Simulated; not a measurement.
Input (r2SCAN0/def2-TZVPD):

Input:
```yaml
crystal:
  periodic: [false, false, false]
  atoms:
    - {symbol: C, position_ang: [-0.25707630, 0.17154252, -0.00050422]}
    - {symbol: O, position_ang: [0.25831869, 1.29780427, -0.01294596]}
    - {symbol: O, position_ang: [-1.33002752, -0.37085156, 0.00890574]}
    - {symbol: C, position_ang: [1.05465506, -0.86855523, 0.00357654]}
    - {symbol: H, position_ang: [1.99464496, -0.33387121, -0.00521180]}
    - {symbol: H, position_ang: [0.90052178, -1.44156834, 0.91320689]}
    - {symbol: H, position_ang: [0.89303133, -1.45810589, -0.89410728]}
basis:
  gaussian:
    orbitals: def2-TZVPD
hamiltonian:
  xc: {name: r2SCAN0}
magnetization: {spin_polarized: true, initial_magnetization: 1}
output: {forces: true}
```

End of the output:

```
mean field evaluation 4: about -6213.5134 eV, gradient 3.8e0 eV
mean field evaluation 8: about -6213.5809 eV, gradient 3.6e-1 eV
mean field evaluation 16: about -6213.5946 eV, gradient 3.2e-3 eV
mean field -6213.59460524 eV, -228.3453900169 hartree, gradient 5.1e-5 eV, S^2 0.761528; 2 other end points of the search recorded, 0 dependent functions left out
the calculation of the forces begins
reference -6213.59462165 eV, -228.3453906199 hartree; 16, 15 occupied and 165, 166 virtual orbitals, 869 factors
Total energy: -6213.59462165 eV, -228.3453906199 hartree
Atom 0 at    -0.257076     0.171543    -0.000504 Å, force    -0.468446    -0.524097     0.006737 eV/Å
Atom 1 at     0.258319     1.297804    -0.012946 Å, force    -0.147736    -0.477982     0.004986 eV/Å
Atom 2 at    -1.330028    -0.370852     0.008906 Å, force     0.795506     0.572271    -0.008533 eV/Å
Atom 3 at     1.054655    -0.868555     0.003577 Å, force    -0.074337     0.322843    -0.002646 eV/Å
Atom 4 at     1.994645    -0.333871    -0.005212 Å, force    -0.056370    -0.090872     0.001065 eV/Å
Atom 5 at     0.900522    -1.441568     0.913207 Å, force    -0.024683     0.098094    -0.090964 eV/Å
Atom 6 at     0.893031    -1.458106    -0.894107 Å, force    -0.023935     0.099744     0.089355 eV/Å
Dipole moment:     0.535703    -0.281961     0.000360 e Å
```

It need not be the lowest isomer of its formula.
